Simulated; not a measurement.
Input for the program: R-CCSD(T)/aug-cc-pVDZ on CH4 (SMILES C) with ghost functions, monomers drawn apart or pushed together.

Input:
```yaml
crystal:
  periodic: [false, false, false]
  atoms:
    - {symbol: C, position_ang: [-0.00182097, 0.15339265, 0.24147664]}
    - {symbol: H, position_ang: [-0.92165666, -0.32997903, 0.56776803]}
    - {symbol: H, position_ang: [0.85327762, -0.44232511, 0.55804959]}
    - {symbol: H, position_ang: [-0.00231193, 0.23943448, -0.84429439]}
    - {symbol: H, position_ang: [0.06360676, 1.14630159, 0.68426268]}
basis:
  gaussian:
    orbitals: aug-cc-pVDZ
    ghost_atoms:
      - {symbol: Ge, position_ang: [0.00322464, -0.27594805, 5.58377947]}
      - {symbol: H, position_ang: [0.95822200, -1.31378694, 4.97714189]}
      - {symbol: H, position_ang: [0.46148902, 1.13539579, 5.18978633]}
      - {symbol: H, position_ang: [0.01221991, -0.40686622, 7.11465913]}
      - {symbol: H, position_ang: [-1.41909710, -0.51887141, 5.05920044]}
magnetization: {spin_polarized: false}
correlation: {method: ccsd_t, electrons: outside_noble_gas}
scf: {lower_state_search: off}
```

The head of its log:

```
WARN dft: RAYON_NUM_THREADS=1 ignored (pool sized by the plan → 1); use --threads N
Functional definition: HF
these checks for a lower state are left out or cut short: stability, starts, cluster_reference, orbital_swaps, neighbouring_geometries, increment
integrals: 0.24 GiB planned
1103 factors; integrals over basis functions are off by at most 1.2e-3 eV
mean field: 0.20 GiB planned
mean field evaluation 1: about -1092.4790 eV, gradient 2.4e1 eV
mean field evaluation 2: about -1092.4789 eV, gradient 2.4e1 eV
mean field evaluation 4: about -1093.8766 eV, gradient 1.5e0 eV
mean field evaluation 8: about -1093.8882 eV, gradient 1.9e-4 eV
mean field -1093.88821034 eV, -40.1996502660 hartree, gradient 8.5e-7 eV, S^2 0.000000; 0 other end points of the search recorded, 0 dependent functions left out
1 core orbitals not correlated
reference -1093.88821034 eV, -40.1996502660 hartree; 4, 4 occupied and 126, 126 virtual orbitals, 1103 factors
```

Task: Predict the final total energy.

Result: -40.3955 hartree (reference determinant -40.1997, T1 diagnostic 0.007).
